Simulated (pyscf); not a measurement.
**Routes from Cl–GeH(Cl)–Cl + H₂**

Row 2 breaks two bonds and forms two. Row 1 breaks three (Ge–Cl, Ge–H and H–H) and forms two (H–Cl and a new H–H), so H₂ takes part though it is also a product. Each was searched with GFN2-xTB (tblite) first. Optimised with ωB97X-D3(BJ)/def2-SVP in PySCF. Energies: ωB97M-D3(BJ)/def2-TZVP, kcal/mol, from the separated reactants, singlet surface; ΔG‡ with ideal gas, 1 atm, RRHO with modes under 100 cm⁻¹ raised to 100, one conformer, R ln 2 for chiral ones without a mode under 150 cm⁻¹.

```
products                                        type   ΔE‡     ΔE  ΔG‡ 298 K  ΔG‡ 900 K  ν‡ (cm⁻¹)
------------------------------  --------------------  ----  -----  ---------  ---------  ---------
Cl–Ge:–Cl [singlet] + HCl + H₂       multi-bond step  57.3  +25.0       64.4       80.2      1509i
Cl–GeH₂–Cl + HCl                four-centre exchange  58.8  +11.7       66.3       82.1      1296i
```

Row 1: On the product side the descent ends in a complex (not fully relaxed), 7.2 kcal/mol under the separated species and 35.1 kcal/mol under the saddle at ωB97X-D3(BJ)/def2-TZVP. 

Plain bond fissions and candidates not yet searched are not listed, and one of them may be faster. Each barrier is that of the saddle found; lower ones may exist. Elements up to Kr have no core potential and no relativistic terms here.
